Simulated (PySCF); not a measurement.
Species: C5H8.
Atom-mapped SMILES: `[CH2:1]=[CH:2]/[CH:3]=[CH:4]\[CH3:5]` (hydrogens: H6, H7 on C1; H8 on C2; H9 on C3; H10 on C4; H11, H12, H13 on C5)

Method: core-valence-separated Tamm–Dancoff BHandHLYP/aug-pcX-1 (pcseg-1 on H) in PySCF, non-relativistic, gas phase, PBE0-D3(BJ)/def2-SVP geometry. BHandHLYP without relativity tends to put these K edges a few eV too low, so spacings mean more than positions.

Task: Give energies, oscillator strengths and core holes at the C K edge.

Result: 
```json
{"E (eV)": "282.29", "f": "0.0568", "core hole on": "C1", "main final orbital": "LUMO (79 %)", "polarisation": "normal to the local trigonal plane"}
{"E (eV)": "282.52", "f": "0.0592", "core hole on": "C4", "main final orbital": "LUMO (72 %)", "polarisation": "normal to the local trigonal plane"}
{"E (eV)": "282.68", "f": "0.0478", "core hole on": "C2", "main final orbital": "LUMO (75 %)", "polarisation": "normal to the local trigonal plane"}
{"E (eV)": "282.84", "f": "0.0608", "core hole on": "C3", "main final orbital": "LUMO (67 %)", "polarisation": "normal to the local trigonal plane"}
{"E (eV)": "285.17", "f": "0.0005", "core hole on": "C5", "main final orbital": "LUMO (89 %)", "polarisation": "–"}
{"E (eV)": "285.53", "f": "0.0072", "core hole on": "C5", "main final orbital": "LUMO+1 (83 %)", "polarisation": "–"}
{"E (eV)": "285.75", "f": "0.0100", "core hole on": "C1", "main final orbital": "LUMO+3 (84 %)", "polarisation": "in the local trigonal plane"}
{"E (eV)": "285.88", "f": "0.0358", "core hole on": "C3 + C4", "main final orbital": "LUMO+2 (2 roots, f summed)", "polarisation": "–"}
{"E (eV)": "286.08", "f": "0.0114", "core hole on": "C2", "main final orbital": "LUMO+1 (31 %)", "polarisation": "in the local trigonal plane"}
{"E (eV)": "286.13", "f": "0.0136", "core hole on": "C3", "main final orbital": "LUMO+7 (38 %)", "polarisation": "normal to the local trigonal plane"}
{"E (eV)": "286.15", "f": "0.0307", "core hole on": "C1", "main final orbital": "LUMO+2 (31 %)", "polarisation": "in the local trigonal plane"}
{"E (eV)": "286.20", "f": "0.0255", "core hole on": "C5", "main final orbital": "LUMO+2 (39 %)", "polarisation": "–"}
{"E (eV)": "286.39", "f": "0.0330", "core hole on": "C5", "main final orbital": "LUMO+6 (50 %)", "polarisation": "–"}
{"E (eV)": "286.58", "f": "0.0111", "core hole on": "C2", "main final orbital": "LUMO+7 (52 %)", "polarisation": "normal to the local trigonal plane"}
{"E (eV)": "286.85", "f": "0.0016", "core hole on": "C3 + C4", "main final orbital": "LUMO+1 (2 roots, f summed)", "polarisation": "–"}
{"E (eV)": "287.01", "f": "0.0003", "core hole on": "C2", "main final orbital": "LUMO+2 (47 %)", "polarisation": "–"}
{"E (eV)": "287.10", "f": "0.0016", "core hole on": "C1", "main final orbital": "LUMO+1 (52 %)", "polarisation": "in the local trigonal plane"}
{"E (eV)": "287.11", "f": "0.0056", "core hole on": "C5", "main final orbital": "LUMO+4 (54 %)", "polarisation": "–"}
{"E (eV)": "287.11", "f": "0.0006", "core hole on": "C3", "main final orbital": "LUMO+3 (72 %)", "polarisation": "–"}
{"E (eV)": "287.17", "f": "0.0052", "core hole on": "C1", "main final orbital": "LUMO+7 (40 %)", "polarisation": "normal to the local trigonal plane"}
{"E (eV)": "287.26", "f": "0.0001", "core hole on": "C2", "main final orbital": "LUMO+1 (38 %)", "polarisation": "–"}
```

The first line with a tenth or more of the strongest one's intensity is at 282.29 eV (f = 0.057), with the hole on C1 (terminal =CH2 carbon), polarised normal to the local trigonal plane: a 1s→π* resonance. The strongest listed is at 282.84 eV (f = 0.061; C3, 1s→π*).

Roots within 0.03 eV whose holes lie on the same, on equivalent or on shared atoms are summed into one line, and the highest roots are left out, as the search may have cut off their partners. Final orbitals are the ground state's empty Kohn–Sham orbitals. A dash: too weak, shared between unlike atoms, or no plane or axis to refer to.

Task: What are the wavelength and the wavenumber of the 286.20 eV line?

Result: λ = 12398.42 eV Å/286.20 eV = 43.321 Å; 2.3084 × 10⁶ cm⁻¹.

The ionisation thresholds weren't computed; near and above them a finite basis only mimics Rydberg series and continuum.

Time: 11 s; peak memory 0.84 GiB. Hardware: one thread of an Arm Neoverse V1, on a shared host.

Shape of the structure used: `[CH2:1]=[CH:2]/[CH:3]=[CH:4]\[CH3:5]`: C1–C2–C3–C4 180°.

One conformer stands for the species.
